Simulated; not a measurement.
Input (CCSDT(Q)/cc-pV(D+d)Z): A basis named .json is the Basis Set Exchange file of that set.

Input:
```yaml
crystal:
  periodic: [false, false, false]
  atoms:
    - {symbol: P, position_ang: [0.00056199, 0.07657355, 0.08927023]}
    - {symbol: H, position_ang: [1.02683735, -0.58960829, -0.66288796]}
    - {symbol: H, position_ang: [-1.03526727, -0.55899489, -0.67616545]}
basis:
  gaussian:
    orbitals: cc-pV_D+d_Z.json
total_charge: -1
magnetization: {spin_polarized: false}
correlation: {method: ccsdt_q, electrons: outside_noble_gas}
```

Output:

```
Functional definition: HF
integrals: 0.01 GiB planned
590 factors; integrals over basis functions are off by at most 1.1e-7 eV
mean field: 0.07 GiB planned
mean field evaluation 1: about -9301.8537 eV, gradient 1.0e1 eV
mean field evaluation 2: about -9301.8538 eV, gradient 1.0e1 eV
mean field evaluation 4: about -9302.3794 eV, gradient 9.8e-1 eV
mean field evaluation 8: about -9302.3859 eV, gradient 5.7e-4 eV
mean field evaluation 16: about -9302.3859 eV, gradient 2.5e-6 eV
mean field -9302.38586835 eV, -341.8563752783 hartree, gradient 2.5e-6 eV, S^2 0.000000; 0 other end points of the search recorded, 0 dependent functions left out
5 core orbitals not correlated
reference -9302.38586835 eV, -341.8563752783 hartree; 4, 4 occupied and 24, 24 virtual orbitals, 590 factors
second order -3.61082520 eV of doubles, -0.00000000 eV of singles
coupled cluster: 0.07 GiB planned
cycle   1  -4.11720984 eV  change   -5.1e-1 eV  update   5.9e-2
cycle   2  -4.37561847 eV  change   -2.6e-1 eV  update   2.2e-2
cycle   3  -4.40532523 eV  change   -3.0e-2 eV  update   6.5e-3
cycle   4  -4.40521631 eV  change    1.1e-4 eV  update   2.2e-3
cycle   5  -4.40437802 eV  change    8.4e-4 eV  update   6.3e-4
cycle   6  -4.40427041 eV  change    1.1e-4 eV  update   2.2e-4
cycle   7  -4.40443705 eV  change   -1.7e-4 eV  update   7.0e-5
cycle   8  -4.40443370 eV  change    3.3e-6 eV  update   2.0e-5
cycle   9  -4.40441555 eV  change    1.8e-5 eV  update   6.4e-6
cycle  10  -4.40441759 eV  change   -2.0e-6 eV  update   1.8e-6
cycle  11  -4.40441919 eV  change   -1.6e-6 eV  update   6.8e-7
cycle  12  -4.40441921 eV  change   -1.4e-8 eV  update   2.6e-7
perturbative correction -0.00535987 eV, -0.0001969715 hartree
Total energy: -9306.79564743 eV, -342.0184316703 hartree
```
